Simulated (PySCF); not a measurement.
Match the calculated data to a structure.

All candidates are C4H5N.

| technique | computed result |
| --- | --- |
| UV, first state | lowest singlet excitation: 5.06 eV (245 nm, f = 0.002) [TDDFT PBE0/def2-SVPD] |
| Rotational structure | rotational constants A, B, C: 12.364, 3.801, 2.961 GHz [GFN2-xTB] |
| 13C NMR | chemical shifts (computed TMS as zero) by class: 156.2 (1 C), 86.1 (1 C), 80.7 (1 C), 50.1 (1 C) ppm [GIAO PBE0/pcSseg-1] |
| UV, strongest line | among the 6 lowest singlet transitions: S5 at 6.89 eV (180 nm, f = 0.075) [TDDFT PBE0/def2-SVPD] |
| 1H NMR | chemical shifts (computed TMS as zero) by class: 8.05 (1 H), 7.62 (1 H), 4.98 (2 H), 2.05 (1 H) ppm [GIAO PBE0/pcSseg-1] |
| NMR, other nuclei | isotropic shieldings of nuclei other than C and H, by class: -120 (1 N) ppm [GIAO PBE0/pcSseg-1] |
| Triplet | lowest triplet excitation (Tamm–Dancoff): 4.18 eV [TDA PBE0/def2-SVPD] |

The electronic properties come from PySCF, for the isolated species, density fitting. Levels stand in brackets. The structure is a single GFN2-xTB conformer in the gas phase; no vibrational or solvent corrections. NMR values are class means; diastereotopic atoms form classes of their own.

Problem. Which candidate is it?
A. `N#CC1CC1`
B. `C=C(C)C#N`
C. `C#CCN=C`
D. `C=CCC#N`

Solution. C. It is `C#CCN=C`. Numbering: `[CH:1]#[C:2][CH2:3][N:4]=[CH2:5]`. Its formula, C4H5N, gives 3 degrees of unsaturation: 0 rings and 3 π bonds in the structure found. 4 carbons fall into 4 classes; from least to most shielded: imine carbon [C5] (156.2 ppm), terminal alkyne carbon [C1] (86.1 ppm), alkyne carbon [C2] (80.7 ppm), sp3 carbon bound to nitrogen [C3] (50.1 ppm). Hydrogen classes from least to most shielded: 1 H on an imine carbon, C5 (8.05 ppm), 1 H on an imine carbon, C5 (7.62 ppm), 2 H on an sp3 carbon bound to nitrogen, C3 (4.98 ppm), 1 H on a terminal alkyne carbon, C1 (2.05 ppm). The other shieldings belong to: -120 ppm, imine nitrogen [N4]. S1 is mainly HOMO→LUMO (weight 0.99); the largest Löwdin shares of the orbital it empties are 0.59 on the imine nitrogen, 0.14 on the imine carbon, 0.07 on the sp3 carbon bound to nitrogen and 0.06 on a hydrogen on a C=N carbon, of the orbital it fills 0.39 on the imine carbon, 0.36 on the imine nitrogen and 0.08 on each of 2 atoms of one kind (hydrogen on a C=N carbon). The optimised geometry has point group Cs and is an asymmetric top.

The others, at the same levels:
- `N#CC1CC1` fails: it has 3 carbon classes against 4; its computed 13C shifts are 126.7 (1 C), 10.1 (2 C), -2.8 (1 C) ppm, 1H shifts are 1.12 (1 H), 0.94 (2 H), 0.89 (2 H) ppm and rotational constant A is 16.007 GHz (against 12.364 GHz).
- `C=CCC#N` fails: its computed 13C shifts are 137.6 (1 C), 127.7 (1 C), 121.1 (1 C), 24.5 (1 C) ppm, 1H shifts are 6.10 (1 H), 5.61 (1 H), 5.60 (1 H), 2.98 (2 H) ppm and rotational constant A is 18.064 GHz (against 12.364 GHz).
- `C=C(C)C#N` fails: its computed 13C shifts are 139.2 (1 C), 126.7 (1 C), 123.8 (1 C), 24.9 (1 C) ppm, 1H shifts are 6.15 (1 H), 6.06 (1 H), 2.08 (3 H) ppm and lowest singlet excitation is 6.38 eV (194 nm, f = 0.319) (against 5.06 eV).

Each candidate is one conformer, not necessarily the lowest. Dipoles, sizes and rotational constants follow the conformer. The torsions of the flexible species, by atom-mapped SMILES:
- `[CH:1]#[C:2][CH2:3][N:4]=[CH2:5]`: C2–C3–N4–C5 1°
- `[CH2:1]=[CH:2][CH2:3][C:4]#[N:5]`: C1–C2–C3–C4 -118°

Wall time of the runs with 10 atoms in the input: PBE0/pcSseg-1 NMR shielding (4 runs), 5.6 to 11 s each; TDDFT PBE0/def2-SVPD (2 runs), 10 to 16 s each. They ran on one thread of Arm Neoverse N1 or Arm Neoverse V1 (where recorded). The times give a sense of scale, and aren't a controlled comparison. Some hosts were shared with other jobs.
